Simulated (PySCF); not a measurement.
Complexes of hydrogen cyanide

Gas-phase complexes of hydrogen cyanide, each in one structure from a short search with a few starts, optimised by PBE0-D3(BJ)/def2-SVPD or PBE0-D3(BJ)/def2-TZVPD; other ways of binding may lie lower. Energies in kcal/mol, PBE0-D3(BJ)/def2-TZVPD, counterpoise-corrected (PySCF): interaction is complex less parts frozen as they stand in it, binding adds what it costs to deform them. Contacts are written partner···hydrogen cyanide; electrostatic, Pauli and orbital are terms of the uncorrected same energy, whose rest is dispersion or correlation.

2 other partners are left out, for which the search missed the form known or expected to bind best.

Frequency runs check only 5 of the 6 structures; an imaginary mode is left, so that the point isn't a minimum, in the complex with phosphorus trifluoride (19i cm⁻¹). 1 further partner within 0.25 kcal/mol of a listed one is not ranked.

**Question.** Order these partners of hydrogen cyanide by binding energy, strongest first: phosphorus trifluoride, fluorosilane, acetonitrile, hydrogen bromide, ammonia, beryllium hydride.

**Answer.** beryllium hydride (-15.5), ammonia (-7.3), acetonitrile (-6.4), hydrogen bromide (-4.3), fluorosilane (-3.2), phosphorus trifluoride (-1.6).
```json
{"partner": "beryllium hydride", "contact": "Be···N", "distance (Å)": "1.73", "binding": "-15.5", "interaction": "-23.6", "electrostatic": "-40.4", "Pauli": "51.0", "orbital": "-33.7"}
{"partner": "ammonia", "contact": "N···H", "distance (Å)": "2.05", "binding": "-7.3", "interaction": "-7.5", "electrostatic": "-11.4", "Pauli": "9.3", "orbital": "-5.1"}
{"partner": "acetonitrile", "contact": "N···H", "distance (Å)": "2.09", "binding": "-6.4", "interaction": "-6.5", "electrostatic": "-8.4", "Pauli": "5.7", "orbital": "-3.3"}
{"partner": "hydrogen bromide", "contact": "H···N", "distance (Å)": "2.05", "binding": "-4.3", "interaction": "-4.4", "electrostatic": "-6.9", "Pauli": "7.1", "orbital": "-4.1"}
{"partner": "fluorosilane", "contact": "F···H", "distance (Å)": "2.10", "binding": "-3.2", "interaction": "-3.3", "electrostatic": "-3.8", "Pauli": "2.1", "orbital": "-1.3"}
{"partner": "phosphorus trifluoride", "contact": "F···H", "distance (Å)": "2.22", "binding": "-1.6", "interaction": "-1.8", "electrostatic": "-1.8", "Pauli": "1.4", "orbital": "-0.9"}
```

Timing: 12 timed runs behind this (inputs of 5 to 9 atoms) took 3.6 s to 10 min of wall time each (median 31 s), on one thread of various AMD EPYC, Arm Neoverse and Intel Xeon processors. The hosts were shared, so the times are rough.
